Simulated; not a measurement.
A run for the program: R-CCSD(T)/aug-cc-pVDZ on C2H3N (SMILES CC#N) with ghost functions.

Input:
```yaml
crystal:
  periodic: [false, false, false]
  atoms:
    - {symbol: C, position_ang: [0.83021832, -0.15009012, 4.63601023]}
    - {symbol: C, position_ang: [0.46010327, -0.03539093, 3.23570329]}
    - {symbol: N, position_ang: [0.17010732, 0.05454758, 2.12883207]}
    - {symbol: H, position_ang: [1.23913666, -1.14113514, 4.83354770]}
    - {symbol: H, position_ang: [1.58238751, 0.59850805, 4.88551818]}
    - {symbol: H, position_ang: [-0.04455499, 0.00359015, 5.26811276]}
basis:
  gaussian:
    orbitals: aug-cc-pVDZ
    ghost_atoms:
      - {symbol: O, position_ang: [-0.12077657, 0.16146854, -0.88120611]}
      - {symbol: H, position_ang: [0.02235168, 0.11252110, 0.07554706]}
      - {symbol: H, position_ang: [-1.04094350, 0.42390226, -0.97768318]}
magnetization: {spin_polarized: false}
correlation: {method: ccsd_t, electrons: outside_noble_gas}
scf: {lower_state_search: off}
```

Q: Give the final energy of this run.

A: -132.4208 hartree (reference determinant -131.9441, T1 diagnostic 0.012).

Q: How many basis functions does it have, and what does it roughly cost on one machine?

A: 137 functions; around 19 core-seconds (rough).
